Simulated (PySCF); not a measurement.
Calculation: PBE-D3(BJ)/def2-TZVP // PBE0-D3(BJ)/def2-TZVP (PySCF). Gas-phase values, no solvent. One relaxed conformer stands for a flexible species; it need not be the lowest. Excitations are Tamm–Dancoff values on a coarser integration grid. The basis has no diffuse functions, so Rydberg states are missing or too high.

Reference species (SMILES): `C=C=CC=C` (neutral, multiplicity 1).

```yaml
S1 oscillator strength: 0.000
S1–T1 gap (TDA): 1.61 eV
```

Changed species: `C=C=CC` (X = methyl; the reference has X = vinyl).

### Question
Give the shifts of the S1 oscillator strength and S1–T1 gap (TDA).

### Answer
the S1 oscillator strength hardly moves; the S1–T1 gap (TDA) drops by 0.75 eV, to 0.86 eV.
